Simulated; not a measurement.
System: chalcopyrite AgGaSe2. Method: PBEsol (PAW).

Numerical settings: plane-wave cutoff 520 eV, 8×8×8 k mesh, Fermi–Dirac smearing 0.01 eV, no spin polarisation, scalar-relativistic PAW data made under PBE.

Energies at three volumes about the minimum:

| V (Å³/atom) | E − E_lowest (meV/atom) |
|---|---|
| 23.805 | 1.90 |
| 24.291 | 0.00 |
| 24.777 | 1.77 |

Problem. Fit a parabola by hand: where is the minimum, and what is the bulk modulus?

Solution. Slopes: (0.00 − 1.90)/(24.291 − 23.805) = -3.909 and (1.77 − 0.00)/(24.777 − 24.291) = 3.642 meV/Å³. Curvature E″ = 2 × (3.642 − (-3.909))/(24.777 − 23.805) = 15.537 meV/Å⁶. From the middle of the first interval, the slope vanishes at V0 = 24.0480 − (-3.909)/15.537 = 24.300 Å³/atom. B = V0 E″ = 24.300 × 15.537 meV/Å³ × 0.1602 GPa per meV/Å³ = 60.5 GPa. The full Birch–Murnaghan fit to all volumes gives V0 = 24.290 Å³/atom and B0 = 60.3 GPa.

Shape and atoms are relaxed at each volume.

The program is a code for electronic structure.
